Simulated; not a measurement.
Ideal-gas functions of C2H3F3O, SMILES `FCOC(F)F` at 400 K and 1 bar, from a frequency run at PBE0-D4/def2-TZVP.

Molar mass 100.04 g/mol, point group C1 (symmetry number 1), electronic degeneracy 1, moments of inertia 69.746, 228.658, 256.274 u Å². Harmonic wavenumbers (cm⁻¹, unscaled): 53, 123, 263, 435, 544, 573, 705, 1047, 1081, 1104, 1160, 1199, 1228, 1307, 1387, 1412, 1453, 1528, 3074, 3104, 3158.

Use S(trans) = R[1.5 ln M + 2.5 ln T − 1.1517]; rotational temperatures θ = 24.2544 K / I; S(rot) = R[ln(√π/σ · √(T³/θAθBθC)) + 1.5]; for each mode x = 1.438777 ν̃/T, S = R[x/(eˣ − 1) − ln(1 − e⁻ˣ)] and H = RT x/(eˣ − 1); 1 cm⁻¹ = 0.0119627 kJ/mol; R = 8.31446 J/(mol·K).

Task: By hand: the entropy, in J/(mol·K).

Result: Translation 172.4. Rotation: θ = 0.3478, 0.1061, 0.0946 K, giving 115.5. Vibration, mode by mode: 22.11, 15.16, 9.08, 5.39, 3.94, 3.63, 2.50, 0.94, 0.85, 0.79, 0.67, 0.60, 0.55, 0.43, 0.34, 0.32, 0.28, 0.22, 0.00, 0.00, 0.00, in all 67.8. Electronic 0.0. Sum 355.7 J/(mol·K).

Task: By hand: H − E and G − E in kJ/mol, counted from the electronic energy.

Result: Zero-point energy ½ × 25938 × 0.0119627 = 155.1; thermal vibration 13.8; translation, rotation and pV give 4 RT = 13.3. H − E = 182.2 kJ/mol, and G − E = 182.2 − 400 × 355.7/1000 = 39.9 kJ/mol.

Vibration gives 19 % of the entropy, 37.3 J/(mol·K) of it from the modes under 150 cm⁻¹: soft modes count most, and the harmonic formula is weakest for them. The sum counts one conformer and one mirror image; others add a mixing term.

Wall times of runs on this molecule (9 atoms): PBE0-D4/def2-TZVP relaxation, 13 s; PBE0-D4/def2-TZVP vibrational analysis, 84 s. They ran on 4 threads of Arm Neoverse V2. The hosts were shared, so the times are rough. The program was a development build.
